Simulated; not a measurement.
Debugging a ranking of conformers of C4H8OS, SMILES CSC(C)C=O (unnamed code through its Python package).

`conformers_c4h8os.py`
```python
# -*- coding: utf-8 -*-
"""Conformer energies of C4H8OS."""

import dft as az
from rdkit import Chem
from rdkit.Chem import AllChem

params = {
    "basis_set": "cc-pVDZ",
    "xc": "pbe",
    "vdw": "d4",
    "smearing": "fermi_dirac",
    "smearing_width": 0.1,
}

rd = Chem.AddHs(Chem.MolFromSmiles("CSC(C)C=O"))
ids = list(AllChem.EmbedMultipleConfs(rd, numConfs=20, randomSeed=327, pruneRmsThresh=0.4))
field = [energy for _, energy in AllChem.MMFFOptimizeMoleculeConfs(rd)]
distinct = {round(e, 2): i for i, e in zip(ids, field)}
chosen = sorted(distinct.items())[:4]
found = []
for force_field, index in chosen:
    system = az.Crystal.molecule()
    for atom, xyz in zip(rd.GetAtoms(), rd.GetConformer(index).GetPositions()):
        system = system.atom(atom.GetSymbol(), xyz.round(5).tolist())
    job = (
        system.calculation()
        .basis(gaussian=params["basis_set"])
        .functional(params["xc"], dispersion=params["vdw"])
        .occupations(params["smearing"], width=params["smearing_width"])
    )
    found.append(job.run(threads=1).report["free_energy_ev"])
print("conformer   MMFF (kcal/mol)   this level (kcal/mol)")
for (force_field, index), e in zip(chosen, found):
    print(f"{index:9d} {force_field - chosen[0][0]:17.2f} {23.060548 * (e - min(found)):17.3f}")
```

```console
$ python conformers_c4h8os.py
Traceback (most recent call last):
  File "conformers_c4h8os.py", line 32, in <module>
    found.append(job.run(threads=1).report["free_energy_ev"])
                 ~~~~~~~^^^^^^^^^^^
  ...
dft.RefusalError: invalid value for `basis.gaussian`: such a run doesn't read scf.occupations; remove what it names
```
(Library frames cut from the traceback.)

Why does it end like this?

The fault: in this program a Gaussian-basis run takes no smearing. The change:

```diff
--- before
+++ after
@@ -11,4 +11,2 @@
     "vdw": "d4",
-    "smearing": "fermi_dirac",
-    "smearing_width": 0.1,
 }
@@ -29,3 +27,2 @@
         .functional(params["xc"], dispersion=params["vdw"])
-        .occupations(params["smearing"], width=params["smearing_width"])
     )
```

With that change:

```console
$ python conformers_c4h8os.py
conformer   MMFF (kcal/mol)   this level (kcal/mol)
        2              0.00             0.000
        3              0.42             2.735
        7              0.79             4.164
        9              1.97             2.049
```

The conformers keep their force-field geometries. Run time: 17 s on 1 thread of Arm Neoverse V2, with other jobs on the host, peak memory 0.3 GiB.

(A comment or docstring line of the script was reworded after the run, the code is as it ran; lines on the test bed's own set-up are left out of the output.)
